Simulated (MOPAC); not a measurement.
# C3H6FN (SMILES C=NC(C)F): levels of theory compared

We compute a comparison of 6 runs (MNDO, PM6, PM6-D3H4, PM6-ORG, PM7, RM1) of C3H6FN. 

Program for the calculation: MOPAC 23.2.5.

8 further runs of the same task are left out: 1 that didn't finish, 7 set aside as unsound or not needed.

## (1) The structure to begin with

C3H6FN: 11 atoms, total charge 0, spin state singlet. As SMILES, `C=NC(C)F`. The coordinates come from a GFN2-xTB relaxation. This is one conformer, not always the lowest.

Bond lengths: C1–N2 1.252 Å, N2–C3 1.409 Å, C3–C4 1.523 Å, C3–F5 1.398 Å, C1–H6 1.080 Å, C1–H7 1.091 Å, C3–H8 1.100 Å, C4–H9 1.087 Å, C4–H10 1.086 Å, C4–H11 1.085 Å. Some angles: C1–N2–C3 123.3°, N2–C3–C4 110.2°, N2–C3–F5 113.7°, C4–C3–F5 108.6°, N2–C1–H6 117.6°, N2–C1–H7 124.8°, N2–C3–H8 107.9°, C4–C3–H8 110.8°, F5–C3–H8 105.5°, C3–C4–H9 109.5°.

## (2) Energy and forces at MNDO (run 1)

The input, c3h6fn.mop:

```
MNDO 1SCF BONDS DISP GRADIENTS AUX(PRECISION=6) THREADS=1
C3H6FN

C -1.405300 1 1.307500 1 0.192510 1
N -0.873740 1 0.385050 1 -0.467110 1
C 0.501490 1 0.083820 1 -0.407990 1
C 0.706870 1 -1.338860 1 0.096750 1
F 1.234380 1 0.955700 1 0.402630 1
H -2.470610 1 1.449680 1 0.085860 1
H -0.870090 1 1.982660 1 0.861130 1
H 0.917980 1 0.203200 1 -1.418820 1
H 0.313010 1 -1.426860 1 1.106170 1
H 1.766990 1 -1.575150 1 0.104530 1
H 0.179020 1 -2.026740 1 -0.555670 1
```

Launch:

```sh
$ mopac c3h6fn.mop
```

c3h6fn.out:

```text
MOPAC v23.2.5
MNDO CALCULATION RESULTS
[...]
           Empirical Formula: C3 H6 N F  =    11 atoms
      MOLECULAR POINT GROUP   :   C1
[...]
     SCF FIELD WAS ACHIEVED
[...]
                              SUM =        -28.26495 KCAL/MOL = FINAL HEAT OF FORMATION
          TOTAL ENERGY            =      -1154.92205 EV
          ELECTRONIC ENERGY       =      -3544.24563 EV
          CORE-CORE REPULSION     =       2389.32359 EV
          COSMO AREA              =        113.01 SQUARE ANGSTROMS
          COSMO VOLUME            =         98.52 CUBIC ANGSTROMS
          GRADIENT NORM           =        135.44823          =       40.83918 PER ATOM
          IONIZATION POTENTIAL    =         11.292345 EV
          HOMO LUMO ENERGIES (EV) =        -11.292  0.834
          NO. OF FILLED LEVELS    =         15
          MOLECULAR WEIGHT        =         75.0855         POINT GROUP:  C1
[...]
                             CARTESIAN COORDINATES
   1    C       -1.405300000     1.307500000     0.192510000
   2    N       -0.873740000     0.385050000    -0.467110000
   3    C        0.501490000     0.083820000    -0.407990000
   4    C        0.706870000    -1.338860000     0.096750000
   5    F        1.234380000     0.955700000     0.402630000
   6    H       -2.470610000     1.449680000     0.085860000
   7    H       -0.870090000     1.982660000     0.861130000
   8    H        0.917980000     0.203200000    -1.418820000
   9    H        0.313010000    -1.426860000     1.106170000
  10    H        1.766990000    -1.575150000     0.104530000
  11    H        0.179020000    -2.026740000    -0.555670000
           Empirical Formula: C3 H6 N F  =    11 atoms
[...]
              NET ATOMIC CHARGES AND DIPOLE CONTRIBUTIONS
  ATOM NO.   TYPE          CHARGE      No. of ELECS.   s-Pop       p-Pop
    1          C           0.133815        3.8662     1.24194     2.62424
    2          N          -0.318675        5.3187     1.68761     3.63107
    3          C           0.269839        3.7302     1.19961     2.53056
    4          C           0.018166        3.9818     1.21211     2.76972
    5          F          -0.282655        7.2827     1.90410     5.37856
    6          H           0.058890        0.9411     0.94111
    7          H           0.037308        0.9627     0.96269
    8          H           0.040268        0.9597     0.95973
    9          H           0.010181        0.9898     0.98982
   10          H           0.012365        0.9876     0.98763
   11          H           0.020499        0.9795     0.97950
 DIPOLE           X         Y         Z       TOTAL
 POINT-CHG.    -1.069    -0.613    -0.318     1.273
 HYBRID         0.358     0.538     0.430     0.776
 SUM           -0.712    -0.075     0.112     0.724
[...]
 * JOB ENDED NORMALLY *
[...]
```

Wall time 0.04 s (1 thread of Arm Neoverse N1, shared host).

## (3) Energy and gradient at PM6 (run 2)

The input, calc.mop:

```
PM6 1SCF BONDS GRADIENTS DISP AUX(PRECISION=6) THREADS=1
C3H6FN, PM6

C     -1.405300 1     1.307500 1     0.192510 1
N     -0.873740 1     0.385050 1    -0.467110 1
C      0.501490 1     0.083820 1    -0.407990 1
C      0.706870 1    -1.338860 1     0.096750 1
F      1.234380 1     0.955700 1     0.402630 1
H     -2.470610 1     1.449680 1     0.085860 1
H     -0.870090 1     1.982660 1     0.861130 1
H      0.917980 1     0.203200 1    -1.418820 1
H      0.313010 1    -1.426860 1     1.106170 1
H      1.766990 1    -1.575150 1     0.104530 1
H      0.179020 1    -2.026740 1    -0.555670 1
```

Launch:

```sh
$ mopac calc.mop
```

calc.out:

```text
MOPAC v23.2.5
PM6 CALCULATION RESULTS
[...]
           Empirical Formula: C3 H6 N F  =    11 atoms
      MOLECULAR POINT GROUP   :   C1
[...]
     SCF FIELD WAS ACHIEVED
[...]
                              SUM =        -31.45207 KCAL/MOL = FINAL HEAT OF FORMATION
          TOTAL ENERGY            =      -1099.06631 EV
          ELECTRONIC ENERGY       =      -3484.60724 EV
          CORE-CORE REPULSION     =       2385.54092 EV
          COSMO AREA              =        113.01 SQUARE ANGSTROMS
          COSMO VOLUME            =         98.52 CUBIC ANGSTROMS
          GRADIENT NORM           =         93.99296          =       28.33994 PER ATOM
          IONIZATION POTENTIAL    =         10.349427 EV
          HOMO LUMO ENERGIES (EV) =        -10.349  0.595
          NO. OF FILLED LEVELS    =         15
          MOLECULAR WEIGHT        =         75.0855         POINT GROUP:  C1
[...]
                             CARTESIAN COORDINATES
   1    C       -1.405300000     1.307500000     0.192510000
   2    N       -0.873740000     0.385050000    -0.467110000
   3    C        0.501490000     0.083820000    -0.407990000
   4    C        0.706870000    -1.338860000     0.096750000
   5    F        1.234380000     0.955700000     0.402630000
   6    H       -2.470610000     1.449680000     0.085860000
   7    H       -0.870090000     1.982660000     0.861130000
   8    H        0.917980000     0.203200000    -1.418820000
   9    H        0.313010000    -1.426860000     1.106170000
  10    H        1.766990000    -1.575150000     0.104530000
  11    H        0.179020000    -2.026740000    -0.555670000
           Empirical Formula: C3 H6 N F  =    11 atoms
[...]
              NET ATOMIC CHARGES AND DIPOLE CONTRIBUTIONS
  ATOM NO.   TYPE          CHARGE      No. of ELECS.   s-Pop       p-Pop
    1          C          -0.119533        4.1195     1.12059     2.99894
    2          N          -0.303497        5.3035     1.67483     3.62867
    3          C           0.224175        3.7758     1.11092     2.66491
    4          C          -0.514753        4.5148     1.08943     3.42532
    5          F          -0.263641        7.2636     1.97531     5.28833
    6          H           0.168566        0.8314     0.83143
    7          H           0.144714        0.8553     0.85529
    8          H           0.138840        0.8612     0.86116
    9          H           0.173842        0.8262     0.82616
   10          H           0.170971        0.8290     0.82903
   11          H           0.180317        0.8197     0.81968
 DIPOLE           X         Y         Z       TOTAL
 POINT-CHG.    -0.816    -0.675    -0.368     1.121
 HYBRID         0.503     0.566     0.655     1.001
 SUM           -0.313    -0.109     0.287     0.439
[...]
 * JOB ENDED NORMALLY *
[...]
```

It took 0.04 s on 1 thread of Arm Neoverse N1, shared host.

Runs 3 to 4 aren't shown in full; the table further down has their settings and results.

## (4) Energy and gradient at PM7 (run 5)

The input, job.mop:

```
PM7 1SCF DISP GRADIENTS BONDS AUX(PRECISION=9) THREADS=1
C3H6FN, PM7

C -1.405300 1 1.307500 1 0.192510 1
N -0.873740 1 0.385050 1 -0.467110 1
C 0.501490 1 0.083820 1 -0.407990 1
C 0.706870 1 -1.338860 1 0.096750 1
F 1.234380 1 0.955700 1 0.402630 1
H -2.470610 1 1.449680 1 0.085860 1
H -0.870090 1 1.982660 1 0.861130 1
H 0.917980 1 0.203200 1 -1.418820 1
H 0.313010 1 -1.426860 1 1.106170 1
H 1.766990 1 -1.575150 1 0.104530 1
H 0.179020 1 -2.026740 1 -0.555670 1
```

Launch:

```sh
$ mopac job.mop
```

job.out:

```text
MOPAC v23.2.5
PM7 CALCULATION RESULTS
[...]
           Empirical Formula: C3 H6 N F  =    11 atoms
      MOLECULAR POINT GROUP   :   C1
[...]
     SCF FIELD WAS ACHIEVED
[...]
                              SUM =        -34.11180 KCAL/MOL = FINAL HEAT OF FORMATION
          TOTAL ENERGY            =      -1100.83631 EV
          ELECTRONIC ENERGY       =      -3470.64329 EV
          CORE-CORE REPULSION     =       2369.80698 EV
          COSMO AREA              =        113.01 SQUARE ANGSTROMS
          COSMO VOLUME            =         98.52 CUBIC ANGSTROMS
          GRADIENT NORM           =         87.31528          =       26.32655 PER ATOM
          IONIZATION POTENTIAL    =         10.566769 EV
          HOMO LUMO ENERGIES (EV) =        -10.567  0.513
          NO. OF FILLED LEVELS    =         15
          MOLECULAR WEIGHT        =         75.0855         POINT GROUP:  C1
[...]
                             CARTESIAN COORDINATES
   1    C       -1.405300000     1.307500000     0.192510000
   2    N       -0.873740000     0.385050000    -0.467110000
   3    C        0.501490000     0.083820000    -0.407990000
   4    C        0.706870000    -1.338860000     0.096750000
   5    F        1.234380000     0.955700000     0.402630000
   6    H       -2.470610000     1.449680000     0.085860000
   7    H       -0.870090000     1.982660000     0.861130000
   8    H        0.917980000     0.203200000    -1.418820000
   9    H        0.313010000    -1.426860000     1.106170000
  10    H        1.766990000    -1.575150000     0.104530000
  11    H        0.179020000    -2.026740000    -0.555670000
           Empirical Formula: C3 H6 N F  =    11 atoms
[...]
              NET ATOMIC CHARGES AND DIPOLE CONTRIBUTIONS
  ATOM NO.   TYPE          CHARGE      No. of ELECS.   s-Pop       p-Pop
    1          C          -0.053964        4.0540     1.10245     2.95151
    2          N          -0.389654        5.3897     1.71937     3.67029
    3          C           0.238322        3.7617     1.10128     2.66040
    4          C          -0.471836        4.4718     1.05711     3.41473
    5          F          -0.280027        7.2800     1.97429     5.30574
    6          H           0.163440        0.8366     0.83656
    7          H           0.142437        0.8576     0.85756
    8          H           0.149687        0.8503     0.85031
    9          H           0.165386        0.8346     0.83461
   10          H           0.163535        0.8365     0.83647
   11          H           0.172675        0.8273     0.82733
 DIPOLE           X         Y         Z       TOTAL
 POINT-CHG.    -0.778    -0.626    -0.267     1.034
 HYBRID         0.444     0.510     0.566     0.882
 SUM           -0.334    -0.116     0.299     0.463
[...]
 * JOB ENDED NORMALLY *
[...]
```

Wall time 0.04 s (1 thread of Arm Neoverse N1, shared host).

## (5) Energy and forces at RM1 (run 6)

The input, job.mop:

```
RM1 GRADIENTS 1SCF DISP BONDS AUX(PRECISION=6) T=10M THREADS=1
RM1 gradient

C     -1.405300 1     1.307500 1     0.192510 1
N     -0.873740 1     0.385050 1    -0.467110 1
C      0.501490 1     0.083820 1    -0.407990 1
C      0.706870 1    -1.338860 1     0.096750 1
F      1.234380 1     0.955700 1     0.402630 1
H     -2.470610 1     1.449680 1     0.085860 1
H     -0.870090 1     1.982660 1     0.861130 1
H      0.917980 1     0.203200 1    -1.418820 1
H      0.313010 1    -1.426860 1     1.106170 1
H      1.766990 1    -1.575150 1     0.104530 1
H      0.179020 1    -2.026740 1    -0.555670 1
```

Launch:

```sh
$ mopac job.mop
```

job.out:

```text
MOPAC v23.2.5
RM1 CALCULATION RESULTS
[...]
           Empirical Formula: C3 H6 N F  =    11 atoms
      MOLECULAR POINT GROUP   :   C1
[...]
     SCF FIELD WAS ACHIEVED
[...]
                              SUM =        -27.55463 KCAL/MOL = FINAL HEAT OF FORMATION
          TOTAL ENERGY            =      -1157.75123 EV
          ELECTRONIC ENERGY       =      -3563.49538 EV
          CORE-CORE REPULSION     =       2405.74415 EV
          COSMO AREA              =        113.01 SQUARE ANGSTROMS
          COSMO VOLUME            =         98.52 CUBIC ANGSTROMS
          GRADIENT NORM           =        122.38939          =       36.90179 PER ATOM
          IONIZATION POTENTIAL    =         10.443490 EV
          HOMO LUMO ENERGIES (EV) =        -10.443  1.046
          NO. OF FILLED LEVELS    =         15
          MOLECULAR WEIGHT        =         75.0855         POINT GROUP:  C1
[...]
                             CARTESIAN COORDINATES
   1    C       -1.405300000     1.307500000     0.192510000
   2    N       -0.873740000     0.385050000    -0.467110000
   3    C        0.501490000     0.083820000    -0.407990000
   4    C        0.706870000    -1.338860000     0.096750000
   5    F        1.234380000     0.955700000     0.402630000
   6    H       -2.470610000     1.449680000     0.085860000
   7    H       -0.870090000     1.982660000     0.861130000
   8    H        0.917980000     0.203200000    -1.418820000
   9    H        0.313010000    -1.426860000     1.106170000
  10    H        1.766990000    -1.575150000     0.104530000
  11    H        0.179020000    -2.026740000    -0.555670000
           Empirical Formula: C3 H6 N F  =    11 atoms
[...]
              NET ATOMIC CHARGES AND DIPOLE CONTRIBUTIONS
  ATOM NO.   TYPE          CHARGE      No. of ELECS.   s-Pop       p-Pop
    1          C           0.019935        3.9801     1.18287     2.79719
    2          N          -0.324371        5.3244     1.72626     3.59811
    3          C           0.241701        3.7583     1.16014     2.59816
    4          C          -0.214896        4.2149     1.15961     3.05529
    5          F          -0.264904        7.2649     1.93100     5.33390
    6          H           0.115055        0.8849     0.88494
    7          H           0.077588        0.9224     0.92241
    8          H           0.092500        0.9075     0.90750
    9          H           0.082730        0.9173     0.91727
   10          H           0.082690        0.9173     0.91731
   11          H           0.091974        0.9080     0.90803
 DIPOLE           X         Y         Z       TOTAL
 POINT-CHG.    -0.868    -0.669    -0.366     1.155
 HYBRID         0.441     0.553     0.523     0.879
 SUM           -0.427    -0.116     0.157     0.469
[...]
 * JOB ENDED NORMALLY *
[...]
```

It took 0.04 s on 1 thread of Arm Neoverse N1, shared host.

## (6) Overview of the runs

```csv
run,level,heat of formation (kcal/mol),dipole moment (D),HOMO energy (eV),LUMO energy (eV),wall time
1,MNDO,-28.26,0.72,-11.29,0.83,0.04 s
2,PM6,-31.45,0.44,-10.35,0.59,0.04 s
3,PM6-D3H4,-25.12,0.44,-10.35,0.59,0.04 s
4,PM6-ORG,-38.99,0.64,-10.41,0.55,0.04 s
5,PM7,-34.11,0.46,-10.57,0.51,0.04 s
6,RM1,-27.55,0.47,-10.44,1.05,0.04 s
```

## (7) What came out

| quantity | value |
| --- | --- |
| run 6: total energy | -42.54657 Eh |
| run 6: dipole moment | 0.47 D |
| run 6: HOMO energy | -10.44 eV |
| run 6: LUMO energy | 1.05 eV |
| run 6: HOMO–LUMO gap | 11.49 eV |
| run 6: heat of formation at this unrelaxed shape | -27.6 kcal/mol |
| run 6: largest force on an atom | 3.692 eV/Å |

The dipole moment (its size) runs from 0.44 D (PM6) to 0.72 D (MNDO). The HOMO–LUMO gap runs from 10.94 eV (PM6) to 12.13 eV (MNDO). Force-field and semi-empirical energies have zeros of their own, so their totals don't compare. All runs together took 0.24 s, the longest 0.04 s.
